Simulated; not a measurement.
C2H6S, charge +2, singlet, at a GFN2-xTB geometry of the parent state (a state made from the parent by changing its charge); B3LYP/STO-3G.

Input for the program:
Input:
```yaml
crystal:
  periodic: [false, false, false]
  atoms:
    - {symbol: C, position_ang: [1.28089259, 0.21169350, 0.68335560]}
    - {symbol: S, position_ang: [0.01499802, 0.28322653, -0.56655118]}
    - {symbol: C, position_ang: [-1.30390679, -0.64629964, 0.18600725]}
    - {symbol: H, position_ang: [1.54226619, -0.82365746, 0.90480822]}
    - {symbol: H, position_ang: [2.15771555, 0.74065689, 0.31689816]}
    - {symbol: H, position_ang: [0.93231569, 0.67887698, 1.60539170]}
    - {symbol: H, position_ang: [-0.98486767, -1.67128238, 0.37976291]}
    - {symbol: H, position_ang: [-2.15303809, -0.65232660, -0.49358934]}
    - {symbol: H, position_ang: [-1.59627479, -0.19625504, 1.13537012]}
basis:
  gaussian:
    orbitals: STO-3G
hamiltonian:
  xc: b3lyp
total_charge: 2
```

It wrote (shortened):

```
Functional definition: B3LYP
318 factors; integrals over basis functions are off by at most 2.2e-5 eV
mean field evaluation 1: about -12833.6201 eV, gradient 3.7e1 eV
mean field evaluation 2: about -12821.8674 eV, gradient 6.0e1 eV
mean field evaluation 4: about -12838.3360 eV, gradient 2.0e0 eV
mean field evaluation 8: about -12838.3038 eV, gradient 6.0e-2 eV
mean field -12838.30381086 eV, -471.7989629342 hartree, gradient 1.5e-5 eV, S^2 0.000000; 0 other end points of the search recorded, 0 dependent functions left out
reference -12838.30400038 eV, -471.7989698990 hartree; 16, 16 occupied and 9, 9 virtual orbitals, 318 factors
Total energy: -12838.30400038 eV, -471.7989698990 hartree
```
